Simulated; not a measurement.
Relaxation of C3H4O2 (9 atoms, charge 0, multiplicity 1), to a largest force component of 0.015 eV/Å in at most 40 steps.

All numbers below come from an electronic-structure code, RKS PBE-D4/def2-SVP.

```xyz
9
Properties=species:S:1:pos:R:3
O 0.675 0.212 1.861
C 1.024 -0.124 0.752
C 0.130 -0.230 -0.478
C -1.123 0.378 -0.287
O -1.763 0.992 -1.189
H 2.075 -0.425 0.617
H 0.076 -1.290 -0.701
H 0.708 0.292 -1.297
H -1.713 0.150 0.704
```

Q: Where does it end, and by what steps?

A: The run converged. The force dipped under the threshold on the way, but the program's further checks kept it going. After 27 steps the energy has fallen by 0.455 eV; H6 moved furthest, 0.58 Å.

| step | energy less start (eV) | largest force component (eV/Å) | accepted |
| --- | --- | --- | --- |
| 0 | 0.0000 | 6.279 | yes |
| 1 | -0.1921 | 3.409 | yes |
| 2 | -0.3198 | 2.191 | yes |
| 3 | -0.4174 | 0.467 | yes |
| 4 | -0.4380 | 0.170 | yes |
| 5 | -0.4392 | 0.153 | yes |
| 6 | -0.4405 | 0.038 | yes |
| 7 | -0.4407 | 0.034 | yes |
| 8 | -0.4408 | 0.069 | yes |
| 9 | -0.4413 | 0.051 | yes |
| 10 | -0.4269 | 1.228 | no |
| 11 | -0.4434 | 0.037 | yes |
| 12 | -0.4429 | 0.460 | no |
| 13 | -0.4448 | 0.028 | yes |
| 14 | -0.4455 | 0.125 | yes |
| 15 | -0.4405 | 0.444 | no |
| 16 | -0.4470 | 0.104 | yes |
| 17 | -0.4481 | 0.111 | yes |
| 18 | -0.4492 | 0.227 | yes |
| 19 | -0.4495 | 0.261 | yes |
| 20 | -0.4522 | 0.105 | yes |
| 21 | -0.4532 | 0.133 | yes |
| 22 | -0.4503 | 0.235 | no |
| 23 | -0.4541 | 0.033 | yes |
| 24 | -0.4545 | 0.013 | yes |
| 25 | -0.4546 | 0.034 | yes |
| 26 | -0.4545 | 0.074 | no |
| 27 | -0.4547 | 0.010 | yes |

```xyz
9
Properties=species:S:1:pos:R:3
O 0.612 -0.321 1.896
C 1.041 -0.142 0.774
C 0.179 -0.273 -0.470
C -1.163 0.443 -0.326
O -1.709 1.039 -1.227
H 2.118 0.153 0.593
H -0.069 -1.356 -0.568
H 0.688 0.047 -1.399
H -1.608 0.363 0.710
```

The run took 60 s on 1 thread of Arm Neoverse V2 (shared host), peak memory 0.11 GiB.
